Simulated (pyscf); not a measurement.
CH₃• (SMILES [CH3]) + F–Cl (SMILES FCl) -> H₃C–F (SMILES CF) + Cl• (SMILES [Cl]), an atom transfer (doublet surface; Cl–F broken, C–F formed). PySCF, gas phase, ωB97X-D3(BJ)/def2-SVP geometries. Correlated levels are frozen-core, on RHF or UHF. ΔMP2 is the change of the MP2 total energy from the triple- to the quadruple-zeta basis. Energies in kJ/mol from the separated reactants.

Small-basis levels: PySCF, no dispersion term, spherical d functions. AM1 to PM7: differences of heats of formation from MOPAC. Open shells are spin-unrestricted. 

```csv
level,barrier,reaction energy
HF/STO-3G,___,-271.5
HF/3-21G,-0.8,-290.3
HF/6-31G*,47.9,-274.5
MP2/6-31G*,63.8,-243.0
BP86/6-31G*,-28.9,-215.6
B3LYP/STO-3G,-42.0,-238.2
B3LYP/3-21G,-58.3,-261.0
B3LYP/LANL2DZ,-51.6,-269.1
B3LYP/6-31G*,-14.0,-234.2
PBE/def2-SVP,___,-221.9
PM6,35.4,-153.6
PM7,47.6,-126.6
CCSD(T)/def2-TZVPP + ΔMP2(QZVPP),___,-224.0
```

Question: Fill in the missing entries.

Answer: 
- HF/STO-3G, barrier: -0.1
- PBE/def2-SVP, barrier: -27.1
- CCSD(T)/def2-TZVPP + ΔMP2(QZVPP), barrier: 31.6

Against the last row the barrier runs from -89.8 (B3LYP/3-21G) to +32.2 kJ/mol (MP2/6-31G*). At HF/STO-3G (barely), HF/3-21G, BP86/6-31G*, B3LYP/STO-3G, B3LYP/3-21G, B3LYP/LANL2DZ, B3LYP/6-31G*, PBE/def2-SVP this geometry lies under one side, so the entry may be no barrier of that level: it is a single point on another level's saddle. CCSD(T)/def2-TZVPP + ΔMP2(QZVPP) has limits of its own. This is the saddle that the search found; another between the same sides may lie lower. The angle at the transferred F is 180°. The CCSD(T) − MP2 part came from the unnamed code, without density fitting, on the same reference. A UHF reference is spin-contaminated (<S²> up to 0.98), which harms MP2 most. Left out: the spin-orbit lowering of Cl.
